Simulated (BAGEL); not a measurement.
# C3H4F2 (SMILES F[C@@H]1C[C@H]1F): RI-MP2/6-31G(d) (density fitting with qzvpp-jkfit, spherical functions)

What is the energy change on altering one bond length of C3H4F2 at RI-MP2/6-31G* (density fitting with qzvpp-jkfit, spherical functions)? 

The results are computed with BAGEL 1.2.2.

2 further runs of the same task are left out: 2 set aside as unsound or not needed. Runs told in other sessions of the task aren't counted.

### 1 The molecule

The species is C3H4F2 (9 atoms), meant as a singlet with charge 0. SMILES: `F[C@@H]1C[C@H]1F`. The shape is that of a GFN2-xTB optimisation.

Bond lengths: F1–C2 1.361 Å, C2–C3 1.499 Å, C2–C4 1.493 Å, C3–C4 1.498 Å, C4–F5 1.360 Å, C2–H6 1.082 Å, C3–H7 1.078 Å, C3–H8 1.078 Å, C4–H9 1.082 Å. Some angles: F1–C2–C3 118.3°, F1–C2–C4 117.6°, C3–C2–C4 60.1°, C2–C3–C4 59.8°, C2–C4–C3 60.1°, C2–C4–F5 117.7°, C3–C4–F5 118.3°, F1–C2–H6 110.9°, C3–C2–H6 121.0°, C4–C2–H6 120.7°.

### 2 The energy at RI-MP2/6-31G(d) (density fitting with qzvpp-jkfit, spherical functions)

File mp2.json:

```json
{ "bagel": [

{
  "title": "molecule",
  "basis": "6-31gs.json",
  "df_basis": "qzvpp-jkfit",
  "angstrom": true,
  "geometry": [
    { "atom": "F", "xyz": [   -0.332250,   -1.328030,   -1.395260 ] },
    { "atom": "C", "xyz": [   -0.048330,   -0.119140,   -0.839440 ] },
    { "atom": "C", "xyz": [    0.797220,   -0.086530,    0.397780 ] },
    { "atom": "C", "xyz": [   -0.671700,    0.198080,    0.479900 ] },
    { "atom": "F", "xyz": [   -1.069820,    1.480150,    0.698190 ] },
    { "atom": "H", "xyz": [    0.049100,    0.643150,   -1.601750 ] },
    { "atom": "H", "xyz": [    1.142820,   -1.024050,    0.803120 ] },
    { "atom": "H", "xyz": [    1.482250,    0.739030,    0.507490 ] },
    { "atom": "H", "xyz": [   -1.349280,   -0.502660,    0.949970 ] }
  ]
},
{
  "title": "hf"
},
{
  "title": "mp2",
  "ncore": 5
}

]}
```

The basis set 6-31G* is read from a file made from the Basis Set Exchange's data (not shown).

Launch:

```bash
BAGEL_NUM_THREADS=1 BAGEL mp2.json > mp2.out
```

Log:

```text
* using 1 threads per process

  ===============================================================
  ===============================================================

  *** Geometry ***

  { "atom" : "F", "xyz" : [     -0.627862,     -2.509613,     -2.636659 ] },
  { "atom" : "C", "xyz" : [     -0.091330,     -0.225142,     -1.586312 ] },
  { "atom" : "C", "xyz" : [      1.506527,     -0.163518,      0.751695 ] },
  { "atom" : "C", "xyz" : [     -1.269329,      0.374317,      0.906880 ] },
  { "atom" : "F", "xyz" : [     -2.021667,      2.797078,      1.319388 ] },
  { "atom" : "H", "xyz" : [      0.092786,      1.215377,     -3.026869 ] },
  { "atom" : "H", "xyz" : [      2.159617,     -1.935174,      1.517677 ] },
  { "atom" : "H", "xyz" : [      2.801047,      1.396564,      0.959017 ] },
  { "atom" : "H", "xyz" : [     -2.549770,     -0.949890,      1.795183 ] },

  Number of auxiliary basis functions:      451

  Since a DF basis is specified, we compute 2- and 3-index integrals:
    o Being stored without compression. Storage requirement is 0.022 GB

  Number of basis functions:       78
  Number of electrons      :       40

    * METHOD: MOLECULE                             0.21

  *** RHF ***

  === Nuclear Repulsion ===
   177.8711566251

      * DIIS with orbital gradients will be used.

  === RHF iteration (6-31gs.json) ===
      0       -314.56547413          0.01928125           0.05
      1       -314.69888615          0.01080032           0.05
      2       -314.74468184          0.00198977           0.05
      3       -314.74671148          0.00050629           0.05
      4       -314.74682942          0.00010764           0.05
      5       -314.74684027          0.00002495           0.05
      6       -314.74684094          0.00000802           0.05
      7       -314.74684098          0.00000256           0.05
      8       -314.74684099          0.00000073           0.05
      9       -314.74684099          0.00000033           0.05
     10       -314.74684099          0.00000011           0.05
     11       -314.74684099          0.00000004           0.05
     12       -314.74684099          0.00000001           0.05
     13       -314.74684099          0.00000000           0.05
    * SCF iteration converged.

    * Permanent dipole moment:
           (   -0.426947,     0.045392,    -0.212153) a.u.

    * METHOD: HF                                   0.86

  *** RHF ***

  === Nuclear Repulsion ===
   177.8711566251

      * DIIS with orbital gradients will be used.

  === RHF iteration (6-31gs.json) ===
      0       -314.74684099          0.00000000           0.05
    * SCF iteration converged.

    * Permanent dipole moment:
           (   -0.426947,     0.045392,    -0.212153) a.u.

  === DF-MP2 calculation ===

    * freezing 5 orbitals
    * 3-index integral transformation done
    * assembly done

      MP2 correlation energy:   -0.7152936084      0.04

      MP2 total energy:       -315.4621345979

    * METHOD: MP2                                  0.16

  ===============================================================
```

It took 1.4 s on 1 thread of Arm Neoverse V1, shared host; peak memory 0.1 GiB.

### 3 The distorted shape, same level

File input.json:

```json
{ "bagel" : [

{
  "title" : "molecule",
  "basis" : "6-31gs.json",
  "df_basis" : "qzvpp-jkfit",
  "angstrom" : true,
  "geometry" : [
    { "atom" : "F", "xyz" : [      -0.272534,      -1.520334,      -1.428002 ] },
    { "atom" : "C", "xyz" : [       0.011386,      -0.311444,      -0.872182 ] },
    { "atom" : "C", "xyz" : [       0.856936,      -0.278834,       0.365038 ] },
    { "atom" : "C", "xyz" : [      -0.611984,       0.005776,       0.447158 ] },
    { "atom" : "F", "xyz" : [      -1.069820,       1.480150,       0.698190 ] },
    { "atom" : "H", "xyz" : [       0.108816,       0.450846,      -1.634492 ] },
    { "atom" : "H", "xyz" : [       1.202536,      -1.216354,       0.770378 ] },
    { "atom" : "H", "xyz" : [       1.541966,       0.546726,       0.474748 ] },
    { "atom" : "H", "xyz" : [      -1.289564,      -0.694964,       0.917228 ] }
  ]
},

{
  "title" : "hf"
},

{
  "title" : "mp2",
  "ncore" : 5
}

]}
```

The basis set 6-31G* is read from a file made from the Basis Set Exchange's data (not shown).

Launch:

```bash
BAGEL_NUM_THREADS=1 BAGEL input.json > input.out
```

Log:

```text
* using 1 threads per process

  ===============================================================
  ===============================================================

  *** Geometry ***

  { "atom" : "F", "xyz" : [     -0.515015,     -2.873015,     -2.698533 ] },
  { "atom" : "C", "xyz" : [      0.021516,     -0.588544,     -1.648185 ] },
  { "atom" : "C", "xyz" : [      1.619374,     -0.526920,      0.689822 ] },
  { "atom" : "C", "xyz" : [     -1.156482,      0.010915,      0.845006 ] },
  { "atom" : "F", "xyz" : [     -2.021667,      2.797078,      1.319388 ] },
  { "atom" : "H", "xyz" : [      0.205632,      0.851975,     -3.088742 ] },
  { "atom" : "H", "xyz" : [      2.272464,     -2.298576,      1.455803 ] },
  { "atom" : "H", "xyz" : [      2.913893,      1.033162,      0.897144 ] },
  { "atom" : "H", "xyz" : [     -2.436923,     -1.313292,      1.733310 ] },

  Number of auxiliary basis functions:      451

  Since a DF basis is specified, we compute 2- and 3-index integrals:
    o Being stored without compression. Storage requirement is 0.022 GB

  Number of basis functions:       78
  Number of electrons      :       40

    * METHOD: MOLECULE                             0.21

  *** RHF ***

  === Nuclear Repulsion ===
   172.5816108907

      * DIIS with orbital gradients will be used.

  === RHF iteration (6-31gs.json) ===
      0       -314.50630751          0.02068466           0.05
      1       -314.64859168          0.01309427           0.05
      2       -314.71877579          0.00222547           0.05
      3       -314.72155276          0.00063939           0.05
      4       -314.72176992          0.00016185           0.05
      5       -314.72179582          0.00006277           0.05
      6       -314.72179835          0.00003018           0.05
      7       -314.72179909          0.00000599           0.05
      8       -314.72179912          0.00000326           0.05
      9       -314.72179913          0.00000106           0.05
     10       -314.72179913          0.00000040           0.05
     11       -314.72179913          0.00000015           0.05
     12       -314.72179913          0.00000007           0.05
     13       -314.72179913          0.00000003           0.05
     14       -314.72179913          0.00000001           0.05
     15       -314.72179913          0.00000001           0.05
    * SCF iteration converged.

    * Permanent dipole moment:
           (   -0.617214,     0.395409,    -0.101682) a.u.

    * METHOD: HF                                   0.94

  *** RHF ***

  === Nuclear Repulsion ===
   172.5816108907

      * DIIS with orbital gradients will be used.

  === RHF iteration (6-31gs.json) ===
      0       -314.72179913          0.00000000           0.05
    * SCF iteration converged.

    * Permanent dipole moment:
           (   -0.617214,     0.395410,    -0.101682) a.u.

  === DF-MP2 calculation ===

    * freezing 5 orbitals
    * 3-index integral transformation done
    * assembly done

      MP2 correlation energy:   -0.7240052549      0.05

      MP2 total energy:       -315.4458043813

    * METHOD: MP2                                  0.17

  ===============================================================
```

It took 1.4 s on 1 thread of Arm Neoverse V1, shared host; peak memory 0.1 GiB.

### 4 Summary of results

At RI-MP2/6-31G* (density fitting with qzvpp-jkfit, spherical functions), 5 core orbitals frozen:

```
                                                         quantity          value
                                        first shape: total energy  -315.46213 Eh
         first shape: correlation energy (5 core orbitals frozen)     -715.3 mEh
                                    distorted shape: total energy  -315.44580 Eh
     distorted shape: correlation energy (5 core orbitals frozen)     -724.0 mEh
energy change with the C4–F5 bond stretched from 1.360 to 1.564 Å       0.444 eV
```

**Reading.** With the C4–F5 bond stretched from 1.360 to 1.564 Å the energy rises by 0.44 eV (10.2 kcal/mol). The first shape isn't relaxed at this level, so the change isn't measured from a minimum.
